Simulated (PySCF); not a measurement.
Isomers of C4H5F, mass 72.038 u with the commonest isotopes. Method used: PBE0-D3(BJ)/def2-SVP geometry optimisation, gas phase (PySCF). One conformer each, none proved a minimum here; rigid rotors.

Task: Order these by rotational constant C, largest first.
A. `CC#CCF`
B. `[CH2:1]=[C:2]=[CH:3][CH2:4][F:5]` with C2–C3–C4–F5 -126°
C. `[CH2:1]=[CH:2][C:3](=[CH2:4])[F:5]` with C1–C2–C3–C4 180°
D. `[C@H]12C[C@]1(C2)F`
E. `FC=C1CC1`
F. `F[C@@H](C)C#C`

Result: D (4326 MHz), C (3003 MHz), F (2898 MHz), E (2741 MHz), B (2214 MHz), A (1922 MHz).

Task: Order these by dipole moment, smallest first.
A. `[CH2:1]=[CH:2][C:3](=[CH2:4])[F:5]` with C1–C2–C3–C4 180°
B. `C1C(=CF)C1`
C. `C#C[C@H](C)F`
D. `F[C@]12C[C@H]1C2`
E. `CC#CCF`

Result: D (1.05 D), A (1.29 D), B (1.58 D), C (1.80 D), E (2.17 D).

Task: Order these by rotational constant B, largest first.
A. `[CH2:1]=[C:2]=[CH:3][CH2:4][F:5]` with C2–C3–C4–F5 -126°
B. `CC#CCF`
C. `F[C@@H](C)C#C`
D. `[CH2:1]=[CH:2][C:3](=[CH2:4])[F:5]` with C1–C2–C3–C4 180°
E. `FC=C1CC1`
F. `F[C@]12C[C@H]1C2`

Result: F (5801 MHz), D (4280 MHz), C (3849 MHz), E (3170 MHz), A (2229 MHz), B (2023 MHz).

```
          SMILES  point group  Ia (u·Å²)  Ib (u·Å²)  Ic (u·Å²)      κ  μa (D)  μb (D)  μc (D)
       C=CC(=C)F           Cs      50.20     118.07     168.27  -0.64    0.38    1.23    0.00
    C#C[C@H](C)F           C1      56.72     131.30     174.37  -0.68    0.45    1.63    0.61
          CC#CCF      near Cs      19.51     249.84     262.94  -0.99    1.76    1.26    0.00
         C=C=CCF           C1      23.02     226.70     228.25  -1.00    1.45    0.37    1.03
F[C@]12C[C@H]1C2           Cs      57.02      87.12     116.83  -0.35    0.98    0.00    0.36
        FC=C1CC1           Cs      31.74     159.44     184.35  -0.93    1.40    0.73    0.00
```

Timing: 6 timed runs behind this (PBE0-D3(BJ)/def2-SVP geometry optimisation; inputs of 10 atoms) took 15 to 44 s of wall time each (median 25 s), on one thread of various Arm Neoverse processors. The hosts were shared, so the times are rough.
